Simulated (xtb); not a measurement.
xtb input (GFN1-xTB):

```bash
xtb mol.xyz --gfn 1 --sp --chrg -1 --uhf 0
```
mol.xyz:
```
12

N     -0.00213402     0.04214599     0.37919140
C     -0.00747060     1.44661146    -0.18378675
C      1.17873129    -0.64720590    -0.07181221
C     -1.17037410    -0.66082446    -0.08351890
H      0.86175233     1.94458640     0.29284521
H     -0.88711575     1.93444762     0.28412978
H      1.27604701    -0.62910707    -1.18225025
H      1.17565772    -1.69085337     0.27324375
H      2.07028400    -0.15669671     0.33315067
H     -1.25682128    -0.64379097    -1.19487271
H     -2.07154558    -0.18070831     0.31251001
H     -1.15863979    -1.70438609     0.26161086
```

End of the output:

```
         :::::::::::::::::::::::::::::::::::::::::::::::::::::
         ::                     SUMMARY                     ::
         :::::::::::::::::::::::::::::::::::::::::::::::::::::
         :: total energy             -13.941900719051 Eh    ::
         :: gradient norm              0.032981349416 Eh/a0 ::
         :: HOMO-LUMO gap              3.295838596204 eV    ::
         ::.................................................::
         :: SCC energy               -14.085976366504 Eh    ::
         :: -> electrostatic           0.150695202892 Eh    ::
         :: repulsion energy           0.147440341263 Eh    ::
         :: dispersion energy         -0.003364693810 Eh    ::
         :: halogen bond corr.         0.000000000000 Eh    ::
         :: add. restraining           0.000000000000 Eh    ::
         :: total charge              -1.000000000000 e     ::
         :::::::::::::::::::::::::::::::::::::::::::::::::::::

           -------------------------------------------------
          |                Property Printout                |
           -------------------------------------------------

    * Orbital Energies and Occupations

         #    Occupation            Energy/Eh            Energy/eV
      -------------------------------------------------------------
         1        2.0000           -0.5107109             -13.8972
         2        2.0000           -0.4282226             -11.6525
         3        2.0000           -0.4092417             -11.1360
         4        2.0000           -0.3511532              -9.5554
         5        2.0000           -0.3373636              -9.1801
         6        2.0000           -0.3242900              -8.8244
         7        2.0000           -0.3093991              -8.4192
         8        2.0000           -0.2955079              -8.0412
         9        2.0000           -0.2734536              -7.4411
        10        2.0000           -0.2195534              -5.9744
        11        2.0000           -0.1969647              -5.3597
        12        2.0000           -0.1682908              -4.5794
        13        2.0000           -0.0540835              -1.4717 (HOMO)
        14                          0.0670364               1.8242 (LUMO)
        15                          0.0688800               1.8743
        16                          0.1109096               3.0180
Note: The following floating-point exceptions are signalling: IEEE_DENORMAL
normal termination of xtb
        17                          0.1224823               3.3329
        18                          0.1383349               3.7643
        19                          0.1459444               3.9713
        20                          0.1848960               5.0313
        21                          0.2331092               6.3432
        22                          0.3003448               8.1728
        23                          0.3188222               8.6756
        24                          0.3990728              10.8593
       ...                                ...                  ...
        32                          0.6761044              18.3977
      -------------------------------------------------------------
                  HL-Gap            0.1211198 Eh            3.2958 eV
             Fermi-level            0.0064765 Eh            0.1762 eV

  Mulliken/CM5 charges         n(s)   n(p)   n(d)
     1N    -0.31463 -0.57949   1.496  3.818  0.000
     2C    -0.46059 -0.50722   1.160  3.301  0.000
     3C     0.07862 -0.00526   0.979  2.942  0.000
     4C     0.07862 -0.00526   0.979  2.942  0.000
     5H    -0.07430 -0.01488   1.074  0.000  0.000
     6H    -0.07430 -0.01488   1.074  0.000  0.000
     7H    -0.04218  0.01631   1.042  0.000  0.000
     8H    -0.05053  0.00995   1.051  0.000  0.000
     9H    -0.02401  0.03723   1.024  0.000  0.000
    10H    -0.04218  0.01631   1.042  0.000  0.000
    11H    -0.02401  0.03723   1.024  0.000  0.000
    12H    -0.05053  0.00995   1.051  0.000  0.000

Wiberg/Mayer (AO) data.
largest (>0.10) Wiberg bond orders for each atom

 ---------------------------------------------------------------------------
     #   Z sym  total        # sym  WBO       # sym  WBO       # sym  WBO
 ---------------------------------------------------------------------------
     1   7 N    3.030 --     4 C    1.016     3 C    1.016     2 C    0.890
     2   6 C    3.058 --     5 H    1.004     6 H    1.004     1 N    0.890
     3   6 C    3.995 --     1 N    1.016     9 H    0.986     8 H    0.984
                             7 H    0.969
     4   6 C    3.995 --     1 N    1.016    11 H    0.986    12 H    0.984
                            10 H    0.969
     5   1 H    1.030 --     2 C    1.004
     6   1 H    1.030 --     2 C    1.004
     7   1 H    1.049 --     3 C    0.969
     8   1 H    1.029 --     3 C    0.984
     9   1 H    1.041 --     3 C    0.986
    10   1 H    1.049 --     4 C    0.969
    11   1 H    1.041 --     4 C    0.986
    12   1 H    1.029 --     4 C    0.984
 ---------------------------------------------------------------------------

Topologies differ in total number of bonds
Writing topology from bond orders to xtbtopo.mol

 dipole moment from electron density (au)
     X       Y       Z
   0.0096  -1.9341   0.3289  total (Debye):    4.987

           -------------------------------------------------
          | TOTAL ENERGY              -13.941900719051 Eh   |
          | GRADIENT NORM               0.032981349416 Eh/α |
          | HOMO-LUMO GAP               3.295838596204 eV   |
           -------------------------------------------------

------------------------------------------------------------------------
------------------------------------------------------------------------
 total:
 SCF:
```

It need not be the lowest isomer of its formula. Whether it binds its extra electron was not tested at this geometry.
